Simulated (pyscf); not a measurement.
H₃C–Be–CH₃ + TeH₂ -> H₃C–Be–TeH + CH₄, a four-centre exchange (singlet surface; Be–C, H–Te broken, Be–Te, C–H formed). Optimised with ωB97X-D3(BJ)/def2-SVP in PySCF. Energies in kJ/mol from the separated reactants.

Small-basis levels: PySCF, no dispersion term, spherical d functions. AM1 to PM7: differences of heats of formation from MOPAC, which are fitted to 298 K values and so differ in kind from electronic energies by zero-point and thermal terms. GFN2-xTB: tblite. Cost: rough CPU time at the saddle relative to B3LYP/6-31G*+LANL2DZ, from one job on a shared machine.

| level | barrier | reaction energy | cost |
|---|---|---|---|
| BP86/6-31G*+LANL2DZ | [?] | -128.4 | 1 |
| B3LYP/LANL2DZ | 79.4 | -106.5 | 0.9 |
| B3LYP/6-31G*+LANL2DZ | 62.4 | -127.3 | 1 |
| M06-2X/6-31G*+LANL2DZ | 46.5 | -125.6 | 2 |
| B3LYP/6-311+G**+LANL2DZ | [?] | -106.1 | 2 |
| GFN2-xTB | 22.2 | -128.4 | – |
| AM1 | 1284.9 | +1473.2 | – |
| PM6 | 127.1 | -82.8 | – |
| PM7 | 149.1 | +101.0 | – |
| ωB97M-D3(BJ)/def2-TZVP | [?] | -104.9 | – |

Fill in the missing entries.


- BP86/6-31G*+LANL2DZ, barrier: 33.3
- B3LYP/6-311+G**+LANL2DZ, barrier: 66.4
- ωB97M-D3(BJ)/def2-TZVP, barrier: 57.6

Against the last row the barrier runs from -35.4 (GFN2-xTB) to +1227.3 kJ/mol (AM1). At AM1 this geometry lies under one side, so the entry may be no barrier of that level: it is a single point on another level's saddle. ωB97M-D3(BJ)/def2-TZVP has limits of its own. On the reactant side the descent ends in an adduct with a Be–Te contact (not fully relaxed), 23.1 kJ/mol under the separated species and 66.9 kJ/mol under the saddle at ωB97X-D3(BJ)/def2-TZVP. What is counted as formed (Be–Te) is already present as a longer contact in the reactant adduct; forming that adduct is a step of its own. At the saddle there is also a short Be–H contact that neither side keeps. At ωB97X-D3(BJ)/def2-TZVP the barrier from the zero used here is 43.8 kJ/mol. One saddle was located; it need not be the lowest between these sides. In the def2 sets elements past Kr carry core potentials, without spin-orbit coupling.
